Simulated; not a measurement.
Born–Oppenheimer molecular dynamics of C₂H₇B (10 atoms, charge 0, multiplicity 1). It goes on from the last frame of an earlier run, with new velocities.

Level of theory: RKS r2SCAN-D4/def2-SVP.

* ensemble: NVE (velocity Verlet)
* time step: 0.5 fs
* steps asked: 150
* starting velocities drawn for: 500 K
* masses: H 10 u
* seed: 227032

First frame:

```xyz
10
Properties=species:S:1:pos:R:3
B -0.010 0.249 -0.042
H 0.183 1.529 0.564
C 1.299 -0.064 -0.756
H 1.541 -0.183 -1.834
H 2.286 0.535 -0.458
H 1.716 -1.046 -0.372
C -1.317 -0.145 -0.804
H -1.491 -1.176 -1.435
H -2.116 -0.365 -0.096
H -1.784 0.243 -1.723
```

(1) What does the run give?

(2) What happens to the structure?

(3) How do temperature and energy run in time?

Results:

(1) All steps were run.

| Property | Result |
| --- | --- |
| steps done | 150 |
| time covered | 75 fs |
| mean temperature over the second half | 1367 K |
| spread of the potential energy over the second half | 25.9 meV per atom |
| mean potential energy of the second half above the start | -89.7 meV per atom |

The conserved energy stayed within 0.27 meV per atom of its start (net change -0.074 meV per atom), so the integration is sound. The kinetic energy rose, since the run started high on the potential surface and went downhill. A run of 0.075 ps of so small a system gives no equilibrium averages.

(2) The same pairs are bonded in the first frame and the last. Pairs count as bonded within 1.25 times the sum of covalent radii (0.12 Å more for H–H). Another seed would give other details.

(3) 
```json
{"time (fs)": "0", "T (K)": "500", "potential energy less start (eV)": "0.000", "conserved less start (meV/atom)": "0.00"}
{"time (fs)": "6", "T (K)": "1641", "potential energy less start (eV)": "-1.181", "conserved less start (meV/atom)": "-0.20"}
{"time (fs)": "12", "T (K)": "1835", "potential energy less start (eV)": "-1.381", "conserved less start (meV/atom)": "-0.08"}
{"time (fs)": "18", "T (K)": "1737", "potential energy less start (eV)": "-1.281", "conserved less start (meV/atom)": "-0.18"}
{"time (fs)": "24", "T (K)": "976", "potential energy less start (eV)": "-0.493", "conserved less start (meV/atom)": "-0.06"}
{"time (fs)": "30", "T (K)": "1318", "potential energy less start (eV)": "-0.847", "conserved less start (meV/atom)": "-0.08"}
{"time (fs)": "36", "T (K)": "1868", "potential energy less start (eV)": "-1.416", "conserved less start (meV/atom)": "-0.18"}
{"time (fs)": "42", "T (K)": "1428", "potential energy less start (eV)": "-0.961", "conserved less start (meV/atom)": "-0.12"}
{"time (fs)": "48", "T (K)": "1273", "potential energy less start (eV)": "-0.801", "conserved less start (meV/atom)": "-0.18"}
{"time (fs)": "54", "T (K)": "1178", "potential energy less start (eV)": "-0.702", "conserved less start (meV/atom)": "-0.05"}
{"time (fs)": "60", "T (K)": "1824", "potential energy less start (eV)": "-1.371", "conserved less start (meV/atom)": "-0.19"}
{"time (fs)": "66", "T (K)": "1268", "potential energy less start (eV)": "-0.796", "conserved less start (meV/atom)": "-0.10"}
{"time (fs)": "72", "T (K)": "1123", "potential energy less start (eV)": "-0.646", "conserved less start (meV/atom)": "-0.13"}
```

Run time: 12 min on 1 thread of Arm Neoverse N1 (shared host), peak memory 0.14 GiB.
